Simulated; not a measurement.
Q: Name a neutral molecule of C, N, O and H with HOMO–LUMO gap (B3LYP/def2-TZVPP) between 7.30 and 7.60 eV and HOMO energy (ωB97M-V/def2-TZVPP) between -9.60 and -9.30 eV (PBE0-D4/def2-TZVP geometry).

A: `CNC(O)O` (7.54 eV, -9.48 eV); `NC(N)O` (7.32 eV, -9.56 eV); `C/N=C(\C)O` (7.52 eV, -9.60 eV); `OC1=NCN1` (7.38 eV, -9.44 eV); `C#CCNCO` (7.30 eV, -9.53 eV); `CC1=NCCO1` (7.34 eV, -9.32 eV). Other molecules can fit too; these were computed, each in one conformer that needn't be the lowest.

B3LYP here is the variant with VWN-RPA as its local correlation; programs differ in this.

Wall-clock times of runs on species here: PBE0-D4/def2-TZVP vibrational analysis (4 runs), 78 s to 3.5 min each. They ran on 2 to 4 threads of various AMD EPYC, Arm Neoverse and Intel Xeon processors. Shared hosts; development build.
